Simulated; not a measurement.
in.yaml

```yaml
crystal:
  periodic: [false, false, false]
  atoms:
    - {symbol: O, position_ang: [-0.021251, -0.160652, 1.652682]}
    - {symbol: N, position_ang: [-0.022084, 0.348371, 0.573018]}
    - {symbol: Si, position_ang: [0.025880, -0.127167, -1.169232]}
    - {symbol: H, position_ang: [-0.076897, 1.252393, -1.616695]}
basis:
  gaussian: {orbitals: cc-pVDZ}
magnetization: {spin_polarized: true, initial_magnetization: 2}
hamiltonian: {xc: {name: PBE}}
correlation: {method: rpa, electrons: outside_noble_gas}
```

```sh
$ dft run in.yaml --threads 1 --pin off --events-out ev --progress --plain --max-ram 2393MiB
```

Log:

```
494 factors; integrals over basis functions are off by at most 1.2e-3 eV
mean field evaluation 1: about -11416.6398 eV, gradient 2.5e1 eV
mean field evaluation 2: about -11416.6340 eV, gradient 2.5e1 eV
mean field evaluation 4: about -11418.9987 eV, gradient 1.4e1 eV
mean field evaluation 8: about -11419.9271 eV, gradient 2.3e-1 eV
mean field evaluation 16: about -11419.9270 eV, gradient 2.3e-4 eV
mean field evaluation 32: about -11419.9267 eV, gradient 7.1e-2 eV
mean field -11419.92697232 eV, -419.6745755282 hartree, gradient 7.6e-6 eV, S^2 2.003191; 6 other end points of the search recorded, 0 dependent functions left out
7 core orbitals not correlated: weight in the atoms' cores, before any rotation towards them, 1.000 or more for the frozen orbitals, at most 0.000 for the correlated occupied ones
reference -11392.58791032 eV, -418.6698835309 hartree; 9, 7 occupied and 35, 37 virtual orbitals, 494 factors
Total energy: -11410.79849228 eV, -419.3391100741 hartree
```

Ran on 1 thread of Arm Neoverse V2, shared host: 3.3 s wall, 0.08 GiB peak host memory.
